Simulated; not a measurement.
Calculation: the program with frozen-core CCSD(T)/cc-pVTZ // B3LYP-D3(BJ)/def2-TZVP.

Input:
```yaml
crystal:
  periodic: [false, false, false]
  atoms:
    - { symbol: C, position_ang: [-1.264142, -0.279433, -0.036608] }
    - { symbol: C, position_ang: [-0.001989, 0.42749, -0.479364] }
    - { symbol: C, position_ang: [1.265125, 0.073355, 0.267504] }
    - { symbol: O, position_ang: [-0.00592, 1.232692, -1.380758] }
    - { symbol: H, position_ang: [-1.144135, -1.361187, -0.136551] }
    - { symbol: H, position_ang: [-2.108496, 0.053625, -0.635293] }
    - { symbol: H, position_ang: [-1.457839, -0.078785, 1.020147] }
    - { symbol: H, position_ang: [1.463556, -0.998325, 0.186102] }
    - { symbol: H, position_ang: [2.105041, 0.634775, -0.13453] }
    - { symbol: H, position_ang: [1.148805, 0.29376, 1.331687] }
basis:
  gaussian: { orbitals: cc-pVTZ }
correlation:
  method: ccsd_t
```

Output:

```
Functional definition: HF
1163 factors; integrals over basis functions are off by at most 1.1e-3 eV
mean field evaluation 1: about -5221.7665 eV, gradient 4.0e1 eV
mean field evaluation 2: about -5221.7662 eV, gradient 4.0e1 eV
mean field evaluation 4: about -5225.4187 eV, gradient 5.2e0 eV
mean field evaluation 8: about -5225.5121 eV, gradient 4.7e-1 eV
mean field evaluation 16: about -5225.4207 eV, gradient 5.2e0 eV
mean field -5225.51380407 eV, -192.0340903190 hartree, gradient 4.5e-6 eV, S^2 0.000000; 0 other end points of the search recorded, 0 dependent functions left out
4 core orbitals not correlated
reference -5225.51380407 eV, -192.0340903190 hartree; 12, 12 occupied and 188, 188 virtual orbitals, 1163 factors
second order -20.15251224 eV of doubles, -0.00000000 eV of singles
cycle   1  -20.34373971 eV  change   -1.9e-1 eV  update   1.0e-1
cycle   2  -20.85032557 eV  change   -5.1e-1 eV  update   3.2e-2
cycle   3  -20.98264215 eV  change   -1.3e-1 eV  update   1.7e-2
cycle   4  -20.97227069 eV  change    1.0e-2 eV  update   4.1e-3
cycle   5  -20.97216469 eV  change    1.1e-4 eV  update   1.9e-3
cycle   6  -20.97276858 eV  change   -6.0e-4 eV  update   5.8e-4
cycle   7  -20.97251117 eV  change    2.6e-4 eV  update   2.2e-4
cycle   8  -20.97249857 eV  change    1.3e-5 eV  update   7.4e-5
cycle   9  -20.97253009 eV  change   -3.2e-5 eV  update   2.4e-5
cycle  10  -20.97252749 eV  change    2.6e-6 eV  update   8.6e-6
perturbative correction -0.86101226 eV, -0.0316416171 hartree
Total energy: -5247.34734382 eV, -192.8364581056 hartree
```

Cost: about 2.9 core-minutes (a rough figure).
